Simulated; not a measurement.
Molecular dynamics of BFH₄O

input.yaml

```yaml
crystal:
  periodic: [false, false, false]
  atoms:
    - { symbol: B, position_ang: [-0.6869, -0.1147, -0.1229] }
    - { symbol: O, position_ang: [0.8266, 0.7197, -0.3666] }
    - { symbol: H, position_ang: [-1.1359, -0.4373, -1.1436] }
    - { symbol: H, position_ang: [-1.2827, 0.311, 0.7807] }
    - { symbol: H, position_ang: [1.0295, -0.4586, 0.0677] }
    - { symbol: F, position_ang: [0.3061, -1.3532, 0.4251] }
    - { symbol: H, position_ang: [0.9433, 1.3331, 0.3596] }
magnetization:
  spin_polarized: true
basis:
  gaussian: { orbitals: def2-SVP }
hamiltonian:
  xc: b3lyp
  dispersion: d4
md:
  timestep: 0.5
  n_steps: 150
  ensemble: nve
  temperature: 300.0
  initial_velocities: maxwell_boltzmann
  seed: 605958
```

Launched with:

```bash
$ dft run input.yaml --threads 1 --pin off --max-ram 2048MiB --backend cpu --events-out ev --progress --plain --runs-dir out
```

It starts from a rough guess of a transition structure, not a stationary point.

Output, in part (step lines, the closing report, with atoms numbered from 0):

```
md step     0: t =     0.00 fs  T =   300.0 K  F+E_penalty+E_count = -5501.40784884 eV  E_kin = 0.193890 eV  conserved = -5501.21395884 eV  (24 SCF iters)
[... lines left out ...]
Total energy: -5501.98932735 eV, -202.1943783978 hartree
Atom 0 at    -0.649474    -0.614763     0.024187 Å, force    -0.302545     0.580087    -0.778012 eV/Å
Atom 1 at     1.204624     1.255118    -0.473214 Å, force    -2.828768     2.359413    -1.703824 eV/Å
Atom 2 at    -0.665891    -0.403644    -1.169515 Å, force     0.178836    -0.413441    -0.046391 eV/Å
Atom 3 at    -1.375038     0.061700     0.684512 Å, force    -0.071759     0.146397     0.597324 eV/Å
Atom 4 at     0.541698     1.349101    -1.274758 Å, force     1.973194    -0.829691     1.874477 eV/Å
Atom 5 at    -0.029310    -1.648420     0.533494 Å, force     0.264169    -0.196704     0.115617 eV/Å
Atom 6 at     0.973761     2.169845    -0.104029 Å, force     0.786873    -1.646060    -0.059190 eV/Å
Dipole moment:    -0.197931     0.516736    -0.172195 e Å
```

The steps, from the saved trajectory:

```tsv
time (fs)	T (K)	potential energy less start (eV)	conserved less start (meV/atom)
0.0	300	0.000	0.00
2.5	439	-0.090	0.00
5.0	593	-0.189	0.03
7.5	777	-0.308	0.09
10.0	1241	-0.611	-0.35
12.5	1218	-0.593	0.05
15.0	1646	-0.872	-0.27
17.5	1407	-0.714	0.25
20.0	1224	-0.600	-0.41
22.5	765	-0.299	0.25
25.0	1349	-0.683	-0.65
27.5	1351	-0.679	-0.02
30.0	1323	-0.663	-0.22
32.5	1064	-0.492	0.18
35.0	1268	-0.627	-0.29
37.5	1313	-0.659	-0.56
40.0	953	-0.421	0.22
42.5	1313	-0.658	-0.50
45.0	1126	-0.531	0.40
47.5	1538	-0.804	-0.56
50.0	1121	-0.529	0.20
52.5	1205	-0.589	-0.58
55.0	1117	-0.530	-0.35
57.5	1019	-0.464	0.09
60.0	1298	-0.647	-0.27
62.5	1168	-0.560	0.21
65.0	1255	-0.622	-0.65
67.5	766	-0.299	0.28
70.0	1095	-0.518	-0.68
72.5	894	-0.383	0.20
75.0	1197	-0.581	-0.21
```

All steps were run. The conserved energy stayed within 0.81 meV per atom of its start (net change -0.21 meV per atom), so the integration is sound. The system heated up, since it started high on the potential surface and ran downhill. A run of 0.075 ps of so small a system gives no equilibrium averages. The orbitals stay closed-shell, which can raise the energy where a bond breaks towards radicals; this wasn't checked here.

The step under study would form B1–F6, O2–H5 and break B1–O2, H5–F6. These pairs go: B1–F6 1.68 → 1.31 Å, O2–H5 1.27 → 1.04 Å, B1–O2 1.75 → 2.68 Å, H5–F6 1.20 → 3.55 Å. In the last frame they stand as after the step (other bonds may differ from the relaxed reactants and products). It ends as BFH2 + H2O. Pairs count as bonded within 1.25 times the sum of covalent radii (0.12 Å more for H–H).

Last frame:

```xyz
7
Properties=species:S:1:pos:R:3
B -0.649 -0.615 0.024
O 1.205 1.255 -0.473
H -0.666 -0.404 -1.169
H -1.375 0.062 0.684
H 0.542 1.349 -1.275
F -0.029 -1.648 0.533
H 0.974 2.170 -0.104
```

The run took 6.4 min on 1 thread of Arm Neoverse V1, with other jobs on the host, peak memory 0.13 GiB.
